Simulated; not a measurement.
**Structure relaxation of SiSb**

Theory: DFT PBE, scalar-relativistic, plane waves, PAW.

The start puts SiSb on the zinc blende structure type (F-43m, No. 216), with Si in place of Zn, Sb in place of S, at a guessed volume.

Input of the last, converged step (default PAW datasets):

```yaml
crystal:
  lattice:
    - [0.0, 3.1065972965, 3.1065972965]
    - [3.1065972965, 0.0, 3.1065972965]
    - [3.1065972965, 3.1065972965, 0.0]
  atoms:
    - { symbol: Si, position: [0.0, 0.0, 0.0] }
    - { symbol: Sb, position: [0.25, 0.25, 0.25] }
basis:
  ecutwfc: 420
kpoints:
  mp_grid: { grid: [16, 16, 16] }
hamiltonian:
  xc: pbe
scf:
  occupations: { method: gaussian, width: 0.1 }
output:
  forces: true
  stress: true
  eigenvalues: true
relax:
  adjacent_minimum: "off"
  f_tol: 0.01
  max_steps: 80
  cell: { stress_tol: 0.05 }
```

Launched as:

```bash
dft run input.yaml --threads 1 --pin off --max-ram 2560MiB --backend cpu --events-out ev --progress --plain --runs-dir out
```

The run took 32 s on 1 thread of Arm Neoverse V2, on a shared host, peak memory 0.46 GiB.

The program printed at the end:

```
SCF converged after 6 iterations
Free energy (F): -7119.309245 eV
Harris-Foulkes:  -7119.309245 eV  (|F-HF|=3.64e-12)
Internal energy: -7119.296702 eV  (E = F + TS)
E sigma→0 (E₀):  -7119.302973 eV
Entropy (-TS):   -0.012543 eV (-6.272 meV/atom)
Fermi energy:    6.893524 eV
--- Per-component energies (eV) ---
  E_band       = -214.653803
  E_kinetic    = 244.430198
  E_local      = -1965.063269  (includes V_loc(G=0)·N_el)
  E_nonlocal   = 388.861983
  E_hartree    = 877.799403
  E_xc         = -192.235539
  E_vxc        = -141.027912  (∫ρ·V_xc dr)
  E_paw        = -5088.139565  (= ΣΔE_a)
  E_vpaw       = -497.453589  (= ΣTr[D̂ρ^β])
  E_aug_tail   = 0.000006  (compensation charges beyond the density's cutoff)
  E_ewald      = -1384.949919
  E_smearing   = -0.012543  (= −TS)
  E_closure    =  0.000000  (closes the sum)
  Σ components = -7119.309245   (vs F -7119.309245, Δ=0.00e0)
--- Forces (eV/Å), atoms counted from 1 ---
  atom   1  Si     0.00000000     0.00000000     0.00000000
  atom   2  Sb     0.00000000     0.00000000     0.00000000
  max |Σ_I F_I| component: 4.44e-16 eV/Å
--- Stress (GPa, compression-positive) ---
       -0.028564       0.000000       0.000000
        0.000000      -0.028564       0.000000
        0.000000       0.000000      -0.028564
  P = ⅓ Tr σ = -0.0286 GPa (-0.286 kbar)
--- Relaxed structure (2 steps of the walk, 2 accepted, 1 SCFs on fresh bases) ---
  F+E_penalty+E_count = -7119.30924501 eV   max|allowed force component| = 5.181e-16 eV/Å   (the final SCF, on the basis selected at the relaxed cell)
  cell:  # Å, volume = 60.8740 Å³
    - [0.000000, 3.122247, 3.122247]
    - [3.122247, 0.000000, 3.122247]
    - [3.122247, 3.122247, 0.000000]
  atoms:
    - { symbol: Si, position: [0.000000, 0.000000, 0.000000] }
    - { symbol: Sb, position: [0.25, 0.25, 0.25] }
```

Total energies depend on the potentials used, so only differences within one code and one set of settings carry meaning.

The result has space group F-43m (No. 216). Si is coordinated by 4 Sb at 2.70 Å; Sb has 4 Si at 2.70 Å.

Against the elements it lies at 0.50 eV/atom. The zero of energy is the elements' standard structures at the same level; no fitted shifts are applied.

The k mesh leaves about 4 meV/atom of noise in metals. Spin–orbit coupling is left out.

Symmetry constrained the relaxation, so the result can be a saddle point.